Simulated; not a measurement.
Molecule: CH6BN2O, charge 0, multiplicity 2. It need not be the lowest isomer of its formula. SMILES: COB([NH])N
Coordinates optimised at B3LYP-D3(BJ)/def2-TZVP:
```
B
O 1 1.3760
N 1 1.4088 2 118.11
H 3 1.0034 1 123.19 2 174.91
H 3 1.0053 4 115.00 1 176.81
C 2 1.4193 1 121.39 3 178.78
H 6 1.0890 2 107.55 1 174.39
H 6 1.0926 7 109.06 2 121.04
H 6 1.0943 7 108.54 8 118.40
N 1 1.4613 2 121.26 6 -5.18
H 10 1.0210 1 115.05 2 78.66
```
Charge 0, spin multiplicity 2.


Property: enthalpy of formation at 298 K (from the atomisation energy, B3LYP-D3(BJ)/def2-TZVP harmonic zero-point and thermal terms from the program, and the atoms' enthalpies of formation in the G2/97 table, which holds older values for B and Si; no spin-orbit terms, and no core term in the frozen-core levels), in kcal/mol. Correlated levels leave the core frozen unless marked. UHF or UKS for open shells. No spin-orbit coupling. No relativistic terms. The coupled-cluster limit lacks core correlation, which all-electron functionals hold. Basis-set limits of correlation are two-point, X^-3; Hartree-Fock from the larger set.

```json
[
 {"level": "HF/6-31G", "program": "unnamed code", "enthalpy of formation at 298 K (kcal/mol)": "299.9"}
]
```

Task: Estimate the value at CCSD(T)/CBS(cc-pVTZ,cc-pVQZ) as computed with an electronic-structure code.

Result: -56.8 kcal/mol, so HF/6-31G differs from it by 356.7 kcal/mol.
